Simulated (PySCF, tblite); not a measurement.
# C4H8O: changes of charge

Wanted: changes of charge for C4H8O (`C=C[C@@H](C)O`).

Programs: tblite 0.8.0 and PySCF 2.14.0, with routines of our own; each step states its level. All values are computed. Atoms count from 0.

## 1. The system as given

13 atoms, charge 0, multiplicity 1; geometry from: start built from the parent or by distance geometry.

## 2. Optimising the geometry with GFN2-xTB

What the job is given:

```
{"job": {"kind": "relax", "xc": "GFN2-xTB", "basis": "xTB"}, "charge": 0, "multiplicity": 1}
C      1.879100    -0.761100     0.389300
C      0.698900    -0.639000    -0.304000
C     -0.199500     0.531200    -0.306500
C     -1.647200     0.156800     0.024900
O      0.211800     1.541200     0.609300
H      2.450200    -1.660400     0.321200
H      2.252700     0.061100     0.992200
H      0.415700    -1.482000    -0.893700
H     -0.193500     0.966300    -1.316100
H     -2.051500    -0.602300    -0.649400
H     -2.305700     1.016900     0.022200
H     -1.709600    -0.278300     1.059000
H      0.189700     1.150700     1.501700
```

The run is started by

```bash
> OMP_NUM_THREADS=1 python redox_run.py task.json out
```

The driver reads the jobs from task.json and runs them one after another.

The program printed:

```text
step      E/eV     max force
  0    -453.36867    3.507
  1    -453.44559    2.886
  2    -453.50476    0.336
  3    -453.51071    0.286
  4    -453.52082    0.314
  5    -453.52418    0.225
  6    -453.52676    0.145
  7    -453.52836    0.129
  8    -453.53086    0.190
  9    -453.53277    0.166
 10    -453.53405    0.076
 11    -453.53473    0.079
 12    -453.53520    0.075
 13    -453.53551    0.058
 14    -453.53571    0.034
 15    -453.53589    0.048
 16    -453.53610    0.058
 17    -453.53630    0.048
 18    -453.53643    0.029
 19    -453.53652    0.025
 20    -453.53662    0.042
 21    -453.53676    0.047
 22    -453.53691    0.043
 23    -453.53705    0.040
 24    -453.53717    0.041
 25    -453.53729    0.041
 26    -453.53739    0.031
 27    -453.53746    0.020
 28    -453.53749    0.014
 29    -453.53751    0.013
 30    -453.53753    0.009
```

The steps of the relaxation:

```tsv
step	energy from step 0 (eV)	largest force (eV/Å)
0	0.0000	3.5073
1	-0.0769	2.8859
2	-0.1361	0.3360
3	-0.1420	0.2856
4	-0.1522	0.3141
5	-0.1555	0.2254
6	-0.1581	0.1446
7	-0.1597	0.1293
8	-0.1622	0.1899
9	-0.1641	0.1658
10	-0.1654	0.0756
11	-0.1661	0.0790
12	-0.1665	0.0746
13	-0.1668	0.0584
14	-0.1670	0.0344
15	-0.1672	0.0480
16	-0.1674	0.0584
17	-0.1676	0.0482
18	-0.1678	0.0285
19	-0.1678	0.0253
20	-0.1680	0.0420
21	-0.1681	0.0467
22	-0.1682	0.0435
23	-0.1684	0.0398
24	-0.1685	0.0408
25	-0.1686	0.0406
26	-0.1687	0.0306
27	-0.1688	0.0198
28	-0.1688	0.0142
29	-0.1688	0.0127
30	-0.1689	0.0095
```

Close pairs (by a distance rule), those that changed most:

```tsv
bond	before (Å)	after (Å)	change (Å)
C0–C1	1.374	1.319	-0.055
C3–H11	1.124	1.089	-0.034
C1–C2	1.475	1.507	+0.032
C2–O4	1.424	1.408	-0.016
C1–H7	1.067	1.081	+0.014
O4–H12	0.974	0.964	-0.010
C0–H5	1.067	1.076	+0.009
C0–H6	1.086	1.078	-0.008
```

The final coordinates are the input of the step that follows.

## 3. Harmonic vibrations with GFN2-xTB

What the job is given:

```
{"job": {"kind": "ir", "xc": "GFN2-xTB", "basis": "xTB"}, "charge": 0, "multiplicity": 1}
C      1.833619    -0.760954     0.381356
C      0.699914    -0.660044    -0.285646
C     -0.203427     0.546771    -0.280631
C     -1.641417     0.118343     0.042864
O      0.232709     1.567499     0.585598
H      2.436681    -1.651558     0.345506
H      2.215880     0.052237     0.976420
H      0.338486    -1.477444    -0.894185
H     -0.183471     1.004056    -1.278905
H     -1.996857    -0.601552    -0.688827
H     -2.296830     0.985654     0.031780
H     -1.681416    -0.338601     1.030905
H      0.237351     1.216565     1.483942
```

The program printed:

```text
mode    cm-1     km/mol
  1      82.4      0.13
  2     205.1      0.11
  3     265.2      6.32
  4     328.1     58.38
  5     352.9     71.13
  6     424.4     16.56
  7     564.3     17.17
  8     662.6      3.17
  9     839.3      8.49
 10     897.0     10.13
 11     954.3      3.46
 12    1011.8     19.47
 13    1020.9      9.46
 14    1033.2     50.16
 15    1076.7      9.98
 16    1141.1     78.24
 17    1227.7      8.82
 18    1261.2      5.70
 19    1290.1      0.59
 20    1343.9     81.80
 21    1398.1      4.42
 22    1407.8      2.11
 23    1488.4      2.42
 24    1494.5      2.87
 25    1714.6      6.62
 26    2905.6     31.40
 27    3018.5     36.83
 28    3044.0     25.82
 29    3048.2     16.16
 30    3065.9     43.97
 31    3103.1     16.92
 32    3129.4     46.24
 33    3532.7      7.05
ZPE 289.094  H(298)-E 308.251  G(298)-E 212.751 kJ/mol  S 320.31 J/(mol K)
```

The strongest bands and the atoms that carry them (share of the mass-weighted mode):

```tsv
cm⁻¹	km/mol	atoms
328	58.4	H12 53 %
353	71.1	H12 40 %, C3 12 %
1033	50.2	H7 16 %, H11 13 %, O4 11 %, H8 10 %
1141	78.2	H8 35 %, C2 22 %, O4 13 %
1344	81.8	H8 46 %, H12 29 %, C2 16 %
3018	36.8	H11 92 %
3066	44.0	H7 88 %
3129	46.2	H5 65 %, H6 24 %
```

## 4. Geometry optimisation at PBE0-D3(BJ)/def2-SVP

Settings changed since step 3:

```diff
@@ -1,2 +1,2 @@
-{"job": {"kind": "ir", "xc": "GFN2-xTB", "basis": "xTB"}, "charge": 0, "multiplicity": 1}
+{"job": {"xc": "PBE0", "basis": "def2-SVP", "d3": "d3bj", "grid": 1, "kind": "geom"}, "charge": 0, "multiplicity": 1}
 C      1.833619    -0.760954     0.381356
```

The program printed:

```text
step   0  E = -231.99616906  max force = 0.012784
step   1  E = -231.99759719  max force = 0.002597
step   2  E = -231.99765399  max force = 0.000447
step   3  E = -231.99765649  max force = 0.000408
optimisation converged
```

It took 14 s on 1 thread of Arm Neoverse V2, shared host; peak memory 0.46 GiB.

Along the way:

```tsv
step	energy from step 0 (eV)	largest force component (eV/Å)
0	0.0000	0.6574
1	-0.0389	0.1335
2	-0.0404	0.0230
3	-0.0405	0.0210
```

Close pairs (by a distance rule), those that changed most:

```tsv
bond	before (Å)	after (Å)	change (Å)
C0–H5	1.076	1.093	+0.016
C0–H6	1.078	1.094	+0.016
C1–H7	1.081	1.097	+0.015
C3–H9	1.086	1.100	+0.014
C0–C1	1.319	1.333	+0.013
C3–H11	1.089	1.103	+0.013
C3–H10	1.087	1.099	+0.012
C2–C3	1.535	1.525	-0.010
```

The end geometry stands in the next job.

```tsv
at the end point	value
point group (found at 0.08 Å tolerance)	C1
rotational constants (GHz, main isotopes)	8.244, 3.993, 2.979
dipole moment (D)	1.49
```

## 5. Harmonic vibrations (C4H8O): PBE0-D3(BJ)/def2-SVP

What the job is given:

```
{"job": {"xc": "PBE0", "basis": "def2-SVP", "d3": "d3bj", "grid": 2, "kind": "hessian"}, "charge": 0, "multiplicity": 1}
C      1.865346    -0.743359     0.367971
C      0.706770    -0.656949    -0.284921
C     -0.204537     0.541833    -0.243134
C     -1.652453     0.132157     0.006964
O      0.219590     1.517239     0.672611
H      2.488348    -1.639167     0.311822
H      2.232222     0.096289     0.965253
H      0.362131    -1.495690    -0.901695
H     -0.153961     1.034214    -1.231853
H     -2.014246    -0.567779    -0.761341
H     -2.300348     1.020282     0.006523
H     -1.746602    -0.368220     0.985124
H      0.186233     1.118499     1.550606
```

The program printed:

```text
coarse grid: 10392 points
cycle   1  E = -231.8772718999  dE =  4.124e-01  |g| = 6.202e-01  |ddm| = 3.487e+00
cycle   2  E = -231.8281591074  dE =  4.911e-02  |g| = 8.154e-01  |ddm| = 1.443e+00
cycle   3  E = -231.9554611159  dE = -1.273e-01  |g| = 8.519e-02  |ddm| = 9.144e-01
cycle   4  E = -231.9569163293  dE = -1.455e-03  |g| = 3.135e-02  |ddm| = 1.086e-01
cycle   5  E = -231.9571373530  dE = -2.210e-04  |g| = 1.229e-02  |ddm| = 3.939e-02
cycle   6  E = -231.9571742285  dE = -3.688e-05  |g| = 2.916e-03  |ddm| = 1.332e-02
cycle   7  E = -231.9571763421  dE = -2.114e-06  |g| = 3.373e-04  |ddm| = 2.932e-03
final grid: 99016 points
cycle   8  E = -231.9976800470  dE = -2.250e-05  |g| = 8.104e-03  |ddm| = 2.470e-02
cycle   9  E = -231.9976710955  dE =  8.951e-06  |g| = 1.060e-02  |ddm| = 1.685e-02
cycle  10  E = -231.9976952780  dE = -2.418e-05  |g| = 1.104e-03  |ddm| = 9.818e-03
cycle  11  E = -231.9976955486  dE = -2.706e-07  |g| = 1.819e-04  |ddm| = 1.158e-03
cycle  12  E = -231.9976955539  dE = -5.325e-09  |g| = 1.117e-04  |ddm| = 2.387e-04
cycle  13  E = -231.9976955571  dE = -3.170e-09  |g| = 1.334e-05  |ddm| = 1.178e-04
cycle  14  E = -231.9976955571  dE = -4.133e-11  |g| = 3.806e-06  |ddm| = 2.114e-05
converged SCF energy = -231.9976955571

mode    cm-1
  1     128.0
  2     254.9
  3     285.8
  4     323.7
  5     378.6
  6     443.4
  7     587.6
  8     691.0
  9     821.8
 10     946.4
 11     954.2
 12    1017.7
 13    1030.6
 14    1050.8
 15    1107.9
 16    1186.7
 17    1285.9
 18    1310.8
 19    1324.1
 20    1382.6
 21    1405.6
 22    1415.5
 23    1462.7
 24    1467.5
 25    1738.9
 26    3050.0
 27    3053.8
 28    3146.0
 29    3163.4
 30    3169.4
 31    3178.8
 32    3271.8
 33    3851.0
ZPE 298.389  H(298)-E 316.822  G(298)-E 222.853 kJ/mol  S 315.18 J/(mol K)
```

Run time: 2.9 min. Hardware: 1 thread of Arm Neoverse V2, shared host; peak memory 1.6 GiB.

Zero-point energy 298.39 kJ/mol (xTB gave 289.09).

## 6. Single point (C₄H₈O): wB97X-D3(BJ)/ma-def2-TZVP

Geometry: PBE0-D3(BJ)/def2-SVP.

Settings changed since step 5:

```diff
@@ -1,2 +1,2 @@
-{"job": {"xc": "PBE0", "basis": "def2-SVP", "d3": "d3bj", "grid": 2, "kind": "hessian"}, "charge": 0, "multiplicity": 1}
+{"job": {"kind": "sp", "xc": "wB97X", "basis": "ma-def2-TZVP", "d3": "d3bj", "grid": 2}, "charge": 0, "multiplicity": 1}
 C      1.865346    -0.743359     0.367971
```

The program printed:

```text
coarse grid: 10392 points
cycle   1  E = -232.5634993117  dE =  6.201e-01  |g| = 6.093e-01  |ddm| = 2.462e+00
cycle   2  E = -232.5710496571  dE = -7.550e-03  |g| = 6.347e-01  |ddm| = 9.180e-01
cycle   3  E = -232.6364686906  dE = -6.542e-02  |g| = 4.923e-02  |ddm| = 4.116e-01
cycle   4  E = -232.6369957154  dE = -5.270e-04  |g| = 1.862e-02  |ddm| = 7.739e-02
cycle   5  E = -232.6370833387  dE = -8.762e-05  |g| = 5.269e-03  |ddm| = 3.073e-02
cycle   6  E = -232.6370904900  dE = -7.151e-06  |g| = 1.417e-03  |ddm| = 9.697e-03
final grid: 99016 points
cycle   7  E = -232.6268010776  dE = -4.664e-05  |g| = 4.043e-03  |ddm| = 5.127e-02
cycle   8  E = -232.6268014310  dE = -3.533e-07  |g| = 3.936e-03  |ddm| = 6.489e-03
cycle   9  E = -232.6268041423  dE = -2.711e-06  |g| = 3.854e-04  |ddm| = 2.282e-03
cycle  10  E = -232.6268041718  dE = -2.949e-08  |g| = 1.547e-04  |ddm| = 6.718e-04
cycle  11  E = -232.6268041777  dE = -5.940e-09  |g| = 2.257e-05  |ddm| = 2.340e-04
converged SCF energy = -232.6268041777
```

Run time: 9.6 s. Hardware: 1 thread of Arm Neoverse V2, shared host; peak memory 0.72 GiB.

## 7. Single point (C4H8O+ (doublet)): wB97X-D3(BJ)/ma-def2-TZVP

Geometry: PBE0-D3(BJ)/def2-SVP, that of another charge or spin state.

Settings changed since step 6:

```diff
@@ -1,2 +1,2 @@
-{"job": {"kind": "sp", "xc": "wB97X", "basis": "ma-def2-TZVP", "d3": "d3bj", "grid": 2}, "charge": 0, "multiplicity": 1}
+{"job": {"kind": "sp", "xc": "wB97X", "basis": "ma-def2-TZVP", "d3": "d3bj", "grid": 2}, "charge": 1, "multiplicity": 2}
 C      1.865346    -0.743359     0.367971
```

The program printed:

```text
final grid: 99016 points
cycle   1  E = -232.2466494087  dE = -2.830e-02  |g| = 1.883e-01  |ddm| = 4.801e-01
cycle   2  E = -232.2546216573  dE = -7.972e-03  |g| = 1.420e-01  |ddm| = 2.668e-01
cycle   3  E = -232.2639376365  dE = -9.316e-03  |g| = 2.501e-02  |ddm| = 1.142e-01
cycle   4  E = -232.2641989602  dE = -2.613e-04  |g| = 6.326e-03  |ddm| = 1.803e-02
cycle   5  E = -232.2642654782  dE = -6.652e-05  |g| = 3.644e-03  |ddm| = 1.273e-02
cycle   6  E = -232.2642912507  dE = -2.577e-05  |g| = 1.866e-03  |ddm| = 6.180e-03
cycle   7  E = -232.2643102291  dE = -1.898e-05  |g| = 1.206e-03  |ddm| = 7.382e-03
cycle   8  E = -232.2643164167  dE = -6.188e-06  |g| = 7.899e-04  |ddm| = 4.157e-03
cycle   9  E = -232.2643206048  dE = -4.188e-06  |g| = 5.072e-04  |ddm| = 4.288e-03
cycle  10  E = -232.2643225991  dE = -1.994e-06  |g| = 3.402e-04  |ddm| = 3.089e-03
cycle  11  E = -232.2643236740  dE = -1.075e-06  |g| = 2.079e-04  |ddm| = 2.606e-03
cycle  12  E = -232.2643241756  dE = -5.016e-07  |g| = 1.569e-04  |ddm| = 1.450e-03
cycle  13  E = -232.2643245456  dE = -3.700e-07  |g| = 9.768e-05  |ddm| = 1.733e-03
cycle  14  E = -232.2643246908  dE = -1.452e-07  |g| = 4.596e-05  |ddm| = 1.181e-03
cycle  15  E = -232.2643247052  dE = -1.442e-08  |g| = 3.006e-05  |ddm| = 3.401e-04
cycle  16  E = -232.2643247094  dE = -4.186e-09  |g| = 1.153e-05  |ddm| = 1.997e-04
converged SCF energy = -232.2643247094
```

It took 29 s on 1 thread of Arm Neoverse V2, shared host; peak memory 0.81 GiB.

## 8. Optimising the geometry with GFN2-xTB

This step treats C4H8O+ (doublet), labelled `[CH2][CH+][C@@H](C)O` (the label fixes atoms and charge, not where charge and spin sit).

What the job is given:

```
{"job": {"kind": "relax", "xc": "GFN2-xTB", "basis": "xTB"}, "charge": 1, "multiplicity": 2}
C      1.881600    -0.749500     0.362700
C      0.696000    -0.648300    -0.307900
C     -0.187100     0.534200    -0.239900
C     -1.654900     0.146800    -0.013600
O      0.216400     1.513400     0.683900
H      2.477300    -1.640900     0.303000
H      2.232600     0.102100     0.954200
H      0.373600    -1.486700    -0.896700
H     -0.145000     1.027400    -1.233100
H     -2.023600    -0.570500    -0.756000
H     -2.307300     1.016300    -0.000300
H     -1.755100    -0.374900     0.985000
H      0.175100     1.120800     1.567200
```

The program printed:

```text
step      E/eV     max force
  0    -439.30456    1.591
  1    -439.38584    0.655
  2    -439.41379    0.416
  3    -439.43094    0.401
  4    -439.45602    0.531
  5    -439.46792    0.477
  6    -439.47966    0.259
  7    -439.48776    0.245
  8    -439.49785    0.285
  9    -439.50884    0.336
 10    -439.52138    0.327
 11    -439.53396    0.296
 12    -439.54524    0.319
 13    -439.55537    0.361
 14    -439.55876    0.652
 15    -439.57013    0.221
 16    -439.57618    0.174
 17    -439.58309    0.203
 18    -439.58847    0.190
 19    -439.59431    0.216
 20    -439.59882    0.191
 21    -439.60208    0.191
 22    -439.60667    0.213
 23    -439.61390    0.304
 24    -439.62193    0.247
 25    -439.62475    0.725
 26    -439.63281    0.200
 27    -439.63637    0.180
 28    -439.64677    0.386
 29    -439.65073    0.151
 30    -439.65428    0.169
 31    -439.65597    0.145
 32    -439.65820    0.149
 33    -439.66135    0.134
 34    -439.66350    0.139
 35    -439.66532    0.155
 36    -439.66686    0.128
 37    -439.66864    0.135
 38    -439.66985    0.126
 39    -439.67052    0.106
 40    -439.67137    0.072
 41    -439.67226    0.086
 42    -439.67309    0.073
 43    -439.67365    0.050
 44    -439.67407    0.054
 45    -439.67442    0.084
 46    -439.67477    0.044
 47    -439.67512    0.035
 48    -439.67547    0.045
 49    -439.67567    0.039
 50    -439.67587    0.036
 51    -439.67600    0.037
 52    -439.67615    0.034
 53    -439.67631    0.034
 54    -439.67646    0.030
 55    -439.67658    0.029
 56    -439.67671    0.031
 57    -439.67683    0.036
 58    -439.67693    0.030
 59    -439.67700    0.019
 60    -439.67704    0.015
 61    -439.67708    0.018
 62    -439.67711    0.015
 63    -439.67713    0.013
 64    -439.67716    0.014
 65    -439.67719    0.019
 66    -439.67725    0.027
 67    -439.67732    0.031
 68    -439.67740    0.026
 69    -439.67747    0.031
 70    -439.67758    0.039
 71    -439.67777    0.059
 72    -439.67801    0.063
 73    -439.67822    0.043
 74    -439.67832    0.019
 75    -439.67837    0.019
 76    -439.67843    0.030
 77    -439.67851    0.037
 78    -439.67858    0.031
 79    -439.67862    0.017
 80    -439.67865    0.018
 81    -439.67868    0.021
 82    -439.67871    0.016
 83    -439.67873    0.010
```

The steps of the relaxation: (not every step is listed)

```tsv
step	energy from step 0 (eV)	largest force (eV/Å)
0	0.0000	1.5912
1	-0.0813	0.6555
2	-0.1092	0.4162
3	-0.1264	0.4007
4	-0.1515	0.5313
5	-0.1634	0.4770
6	-0.1751	0.2593
7	-0.1832	0.2452
8	-0.1933	0.2854
15	-0.2656	0.2214
22	-0.3021	0.2129
29	-0.3462	0.1510
36	-0.3623	0.1276
43	-0.3691	0.0498
50	-0.3713	0.0356
57	-0.3723	0.0365
64	-0.3726	0.0137
71	-0.3732	0.0590
78	-0.3740	0.0306
79	-0.3741	0.0169
80	-0.3741	0.0184
81	-0.3741	0.0214
82	-0.3742	0.0162
83	-0.3742	0.0097
```

Distances of close pairs at the start and the end, largest changes first:

```tsv
bond	before (Å)	after (Å)	change (Å)
C2–O4	1.405	1.357	-0.048
C3–H11	1.131	1.093	-0.038
C0–C1	1.366	1.335	-0.031
C1–C2	1.477	1.502	+0.025
C2–H8	1.110	1.133	+0.023
C0–H6	1.095	1.081	-0.014
C2–C3	1.535	1.521	-0.014
C3–H9	1.096	1.086	-0.011
```

The next job starts from the end point, and lists it.

## 9. Vibrational analysis with GFN2-xTB

What the job is given:

```
{"job": {"kind": "ir", "xc": "GFN2-xTB", "basis": "xTB"}, "charge": 1, "multiplicity": 2}
C      1.904655    -0.732002     0.364644
C      0.691206    -0.652536    -0.186509
C     -0.289614     0.473418    -0.022166
C     -1.760361     0.092806    -0.096408
O     -0.085020     1.375498     0.970766
H      2.455752    -1.661014     0.339781
H      2.404603     0.079210     0.874515
H      0.317914    -1.451048    -0.815570
H     -0.108985     0.982239    -1.018452
H     -1.990248    -0.479604    -0.989641
H     -2.386521     0.983485    -0.054102
H     -2.010923    -0.497129     0.788895
H      0.837259     1.476998     1.252723
```

The program printed:

```text
mode    cm-1     km/mol
  1      87.3      2.48
  2     179.7      6.12
  3     250.9     33.15
  4     283.5    101.76
  5     360.9     10.20
  6     403.6     29.83
  7     499.7     13.61
  8     651.0     12.10
  9     784.1      2.38
 10     825.8    135.99
 11     897.4     18.09
 12     929.0    100.67
 13     968.8      8.91
 14     988.2      7.79
 15    1004.4     25.02
 16    1031.0     48.12
 17    1083.2     75.64
 18    1188.3     17.41
 19    1232.5    187.71
 20    1263.9     74.79
 21    1340.5    166.45
 22    1359.0     60.50
 23    1366.0     15.34
 24    1414.4     26.38
 25    1521.4     17.18
 26    2472.2     45.05
 27    2973.3     50.76
 28    3030.4     59.72
 29    3049.5      7.85
 30    3068.4     63.34
 31    3071.6      2.84
 32    3088.9     30.75
 33    3422.6     69.08
ZPE 275.687  H(298)-E 295.604  G(298)-E 196.997 kJ/mol  S 330.73 J/(mol K)
```

The strongest bands and the atoms that carry them (share of the mass-weighted mode):

```tsv
cm⁻¹	km/mol	atoms
284	101.8	H12 56 %, O4 20 %
826	136.0	H8 62 %, C2 11 %
929	100.7	H6 41 %, H7 27 %, C0 12 %, H5 12 %
1083	75.6	H8 74 %
1232	187.7	C2 23 %, H12 21 %, H7 20 %, O4 10 %
1264	74.8	C2 44 %, H7 33 %, O4 12 %
1340	166.4	H6 35 %, H5 33 %, C1 10 %
3423	69.1	H12 94 %
```

## 10. Relaxing the molecule at PBE0-D3(BJ)/def2-SVP

This step treats C4H8O+ (doublet), labelled `[CH2][CH+][C@@H](C)O` (the label fixes atoms and charge, not where charge and spin sit).

Settings changed since step 9:

```diff
@@ -1,2 +1,2 @@
-{"job": {"kind": "ir", "xc": "GFN2-xTB", "basis": "xTB"}, "charge": 1, "multiplicity": 2}
+{"job": {"xc": "PBE0", "basis": "def2-SVP", "d3": "d3bj", "grid": 1, "kind": "geom"}, "charge": 1, "multiplicity": 2}
 C      1.904655    -0.732002     0.364644
```

The program printed:

```text
step   0  E = -231.65075262  max force = 0.037000
step   1  E = -231.65482780  max force = 0.012021
step   2  E = -231.65611850  max force = 0.005515
step   3  E = -231.65648524  max force = 0.002757
step   4  E = -231.65673346  max force = 0.004162
step   5  E = -231.65706257  max force = 0.005519
step   6  E = -231.64802135  max force = 0.070337
step   7  E = -231.65915549  max force = 0.025201
step   8  E = -231.66162770  max force = 0.021774
step   9  E = -231.66802301  max force = 0.033644
step  10  E = -231.58020721  max force = 0.277461
step  11  E = -231.65521484  max force = 0.114853
step  12  E = -231.67161419  max force = 0.053750
step  13  E = -231.67971622  max force = 0.030589
step  14  E = -231.68312430  max force = 0.021198
step  15  E = -231.68674073  max force = 0.018151
step  16  E = -231.68936613  max force = 0.013663
step  17  E = -231.69008270  max force = 0.017273
step  18  E = -231.69235689  max force = 0.005763
step  19  E = -231.69305984  max force = 0.009546
step  20  E = -231.69424406  max force = 0.007162
step  21  E = -231.69491033  max force = 0.002442
step  22  E = -231.69498772  max force = 0.008186
step  23  E = -231.69524177  max force = 0.002443
step  24  E = -231.69526186  max force = 0.001267
step  25  E = -231.69527453  max force = 0.000320
optimisation converged
```

It took 2.4 min on 1 thread of Arm Neoverse V2, shared host; peak memory 0.47 GiB.

The steps of the relaxation: (the energy doesn't fall at every step)

```tsv
step	energy from step 0 (eV)	largest force component (eV/Å)
0	0.0000	1.9026
1	-0.1109	0.6181
2	-0.1460	0.2836
3	-0.1560	0.1418
4	-0.1627	0.2140
5	-0.1717	0.2838
6	0.0743	3.6169
7	-0.2287	1.2959
8	-0.2959	1.1197
9	-0.4700	1.7300
10	1.9196	14.2676
11	-0.1214	5.9060
12	-0.5677	2.7639
13	-0.7881	1.5730
14	-0.8809	1.0900
15	-0.9793	0.9334
16	-1.0507	0.7026
17	-1.0702	0.8882
18	-1.1321	0.2963
19	-1.1512	0.4909
20	-1.1835	0.3683
21	-1.2016	0.1256
22	-1.2037	0.4209
23	-1.2106	0.1256
24	-1.2112	0.0652
25	-1.2115	0.0165
```

Close pairs (by a distance rule), those that changed most:

```tsv
bond	before (Å)	after (Å)	change (Å)
C2–H8	1.133	2.083	+0.949
C1–H8	2.001	1.111	-0.890
C0–C1	1.335	1.488	+0.153
C2–O4	1.357	1.267	-0.090
C2–C3	1.521	1.464	-0.057
C1–H7	1.083	1.109	+0.026
C1–C2	1.502	1.482	-0.020
O4–H12	0.970	0.988	+0.018
```

The final coordinates are the input of the step that follows.

```tsv
at the end point	value
point group (found at 0.08 Å tolerance)	C1
rotational constants (GHz, main isotopes)	9.655, 3.739, 2.839
⟨S²⟩	0.754
```

(Continued in part 2 of 2.)
